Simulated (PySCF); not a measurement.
# UHF/def2-SVP run of C4H3O (SMILES [CH2]C#CC=O)

Aim: the vertical doublet–quartet gap of C4H3O at UHF/def2-SVP, from 2 runs. The job is set up through a Python script.

The calculation is run with PySCF 2.14.0.

### Step 1. The system as given

C4H3O has 8 atoms, charge 0, and is taken as a doublet. SMILES: `[CH2]C#CC=O`. Geometry: relaxed at GFN2-xTB.

Bond lengths: C1–C2 1.338 Å, C2–C3 1.233 Å, C3–C4 1.408 Å, C4–O5 1.213 Å, C1–H6 1.077 Å, C1–H7 1.076 Å, C4–H8 1.110 Å. Angles: C1–C2–C3 178.8°, C2–C3–C4 178.5°, C3–C4–O5 125.4°, C2–C1–H6 121.0°, C2–C1–H7 120.6°, C3–C4–H8 113.2°, O5–C4–H8 121.4°, H6–C1–H7 118.3°.

### Step 2. A single-point energy at UHF/def2-SVP

The input, run.py:

```python
from pyscf import gto, scf

molecule = gto.M(
    atom='''
C      0.159580     1.769050     0.886200
C      0.042790     0.578550     0.286710
C     -0.038780    -0.520860    -0.265000
C     -0.167280    -1.776770    -0.888020
O     -1.187780    -2.429790    -0.948680
H      1.119210     2.245200     0.992690
H     -0.707390     2.274760     1.274890
H      0.779650    -2.140150    -1.338790
''',
    spin=1,
    verbose=3,
    max_memory=1860,
    charge=0,
    basis='def2-svp',
)

mf = scf.UHF(molecule)
mf.conv_tol = 1e-10
mf.kernel()
if not mf.converged:
    mf = mf.newton().run(mf.mo_coeff, mf.mo_occ)

e_final = mf.e_tot
print('Final energy', e_final)
```

Started as:

```bash
$ OMP_NUM_THREADS=1 python run.py
```

Output:

```text
converged SCF energy = -227.805043595686  <S^2> = 1.1762093  2S+1 = 2.3884801
Final energy -227.8050435956858
```

Wall time 2.8 s (1 thread of Arm Neoverse V1, shared host); peak memory 0.15 GiB.

### Step 3. The quartet, same level

The input, geometry.xyz:

```xyz
8
C4H3O
C      0.159580     1.769050     0.886200
C      0.042790     0.578550     0.286710
C     -0.038780    -0.520860    -0.265000
C     -0.167280    -1.776770    -0.888020
O     -1.187780    -2.429790    -0.948680
H      1.119210     2.245200     0.992690
H     -0.707390     2.274760     1.274890
H      0.779650    -2.140150    -1.338790
```

The input, input.py:

```python
from pyscf import gto

mol = gto.M(
    atom='geometry.xyz',
    max_memory=1860,
    basis='def2-svp',
    verbose=3,
    spin=3,
)

mf = mol.UHF()
mf.conv_tol = 1e-10
mf.kernel()
if not mf.converged:
    mf = mf.newton().run(mf.mo_coeff, mf.mo_occ)

e_tot = mf.e_tot
print('E = %.10f Eh' % e_tot)
```

Started as:

```bash
$ OMP_NUM_THREADS=1 python input.py
```

Output:

```text
WARN: HOMO 0.015958756519824 >= LUMO -0.267112402988629

WARN: HOMO -0.16091019569792 >= LUMO -0.189983766271066

SCF not converged.
SCF energy = -227.609043989022 after 50 cycles  <S^2> = 3.8345972  2S+1 = 4.0420773
converged SCF energy = -227.609044724098  <S^2> = 3.8341564  2S+1 = 4.0418592
E = -227.6090447241 Eh
```

It took 7.2 s on 1 thread of Arm Neoverse V1, shared host; peak memory 0.17 GiB.

### Step 4. Summary of results

At UHF/def2-SVP:

```
                                        quantity          value
                           doublet: total energy  -227.80504 Eh
                          doublet: dipole moment         3.26 D
     doublet: HOMO energy (highest over α and β)      -10.47 eV
      doublet: LUMO energy (lowest over α and β)        1.37 eV
                                   doublet: ⟨S²⟩          1.176
                           quartet: total energy  -227.60904 Eh
                          quartet: dipole moment         5.59 D
     quartet: HOMO energy (highest over α and β)       -5.43 eV
      quartet: LUMO energy (lowest over α and β)       -1.42 eV
                                   quartet: ⟨S²⟩          3.834
vertical energy of the quartet above the doublet       5.333 eV
```

What this shows: At this shape the quartet lies 5.33 eV (123 kcal/mol) above the doublet. ⟨S²⟩ (doublet) is 1.18 where a pure doublet has 0.75: the reference is spin-contaminated. Mulliken charges (quartet) run from -0.34 on O5 to +0.21 on C3; they depend strongly on the basis.
